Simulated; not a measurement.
Input file:

```yaml
crystal:
  periodic: [false, false, false]
  atoms:
    - {symbol: Ge, position_ang: [0.000056, -0.391153, 2.528569]}
    - {symbol: B, position_ang: [-0.000225, -0.315823, 0.552398]}
    - {symbol: Ge, position_ang: [0.000052, -0.441487, -1.487463]}
    - {symbol: H, position_ang: [0.000117, 1.148462, -1.593503]}
basis:
  gaussian: {orbitals: cc-pVDZ}
magnetization: {spin_polarized: true, initial_magnetization: 0}
hamiltonian: {xc: hf}
output: {orbitals: {seedname: orbitals}}
```

```sh
$ dft run in.yaml --threads 1 --pin off --events-out ev --progress --plain --max-ram 2393MiB
```

Q: Roughly how long does this take on 1 thread of Arm Neoverse V2, shared host, and how much host memory?

A: 28 s wall and 0.23 GiB.

```
833 factors; integrals over basis functions are off by at most 1.1e-3 eV
mean field evaluation 1: about -113627.4535 eV, gradient 9.9e0 eV
mean field evaluation 2: about -113627.4678 eV, gradient 9.9e0 eV
mean field evaluation 4: about -113629.0280 eV, gradient 2.0e0 eV
mean field evaluation 8: about -113629.2038 eV, gradient 1.9e-1 eV
mean field evaluation 16: about -113629.3023 eV, gradient 6.2e-1 eV
mean field evaluation 32: about -113629.6365 eV, gradient 2.0e0 eV
mean field evaluation 64: about -113629.4668 eV, gradient 2.5e-1 eV
mean field evaluation 96: about -113628.7910 eV, gradient 2.9e0 eV
mean field evaluation 128: about -113629.7464 eV, gradient 7.3e-2 eV
mean field evaluation 160: about -113629.6820 eV, gradient 7.8e-1 eV
mean field evaluation 192: about -113629.6958 eV, gradient 1.6e-1 eV
mean field evaluation 224: about -113629.7481 eV, gradient 1.8e-1 eV
mean field evaluation 256: about -113629.5143 eV, gradient 2.5e0 eV
mean field evaluation 288: about -113629.2019 eV, gradient 2.1e0 eV
mean field evaluation 320: about -113629.3444 eV, gradient 1.9e0 eV
mean field evaluation 352: about -113629.7502 eV, gradient 4.8e-2 eV
mean field evaluation 384: about -113629.7569 eV, gradient 1.3e-1 eV
mean field evaluation 416: about -113628.4039 eV, gradient 3.8e-1 eV
mean field evaluation 448: about -113629.2038 eV, gradient 1.9e-1 eV
mean field -113629.76726215 eV, -4175.8169258614 hartree, gradient 3.6e-6 eV, S^2 1.158015; 9 other end points of the search recorded, 0 dependent functions left out
reference -113629.76726215 eV, -4175.8169258614 hartree; 35, 35 occupied and 38, 38 virtual orbitals, 833 factors
Total energy: -113629.76726215 eV, -4175.8169258614 hartree
```
